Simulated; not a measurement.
# Energy profile

The step: CCl₂ + CH₄ → C₂H₄Cl₂ (CC(Cl)Cl); bonds formed: C1–H4, C1–C5; bonds broken: H4–C5 (atoms numbered as in the saddle structure below).

C1  (-0.324, -1.236, 0.086)
Cl2  (1.261, -1.722, 0.587)
Cl3  (-0.559, -1.399, -1.621)
H4  (-0.673, -0.172, 0.529)
C5  (0.003, 0.943, 0.136)
H6  (0.825, 0.829, -0.559)
H7  (0.314, 1.276, 1.124)
H8  (-0.846, 1.481, -0.282)
(Å)

Electronic energies by CCSD(T) at an estimated basis limit (MP2 extrapolated from triple and quadruple zeta, plus CCSD(T) − MP2 in triple zeta), on PBE0-D4/def2-TZVP structures; C₂H₄Cl₂, closed shell; no counterpoise correction. Basis: def2-TZVPP and def2-QZVPP; cores frozen in the correlated methods. Extrapolation: Hartree–Fock as exp(−7.88 √X), correlation as X^−2.97.

Problem. Give the profile in kJ/mol, counted from the separated reactants. (An estimate is asked for; the value comes from the calculation.)

Solution. By the calculation:
```json
{"point": "separated: CCl₂ (linked as [Cl][C][Cl]; C1, Cl2, Cl3; singlet) + CH₄ (H4, C5, H6, H7, H8; singlet)", "kJ/mol": "0.0"}
{"point": "start structure", "kJ/mol": "-5.0"}
{"point": "saddle", "kJ/mol": "78.4"}
{"point": "end structure", "kJ/mol": "-307.2"}
```

The T1 diagnostic stays at or below 0.021. The restricted Hartree–Fock reference is unstable towards an unrestricted one at one or more of these structures. The start structure is not quite a true minimum (one mode of 36i cm⁻¹).

For scale, one of the runs: CCSD(T)/def2-TZVPP, 202 basis functions, launched by `dft run in.yaml --threads 4 --pin off --events-out ev --progress --plain --max-ram 9574MiB`. The run took 14 s on 4 CPU threads of an AMD EPYC 9B45 (shared host), with 2.5 GiB of host memory at its peak.
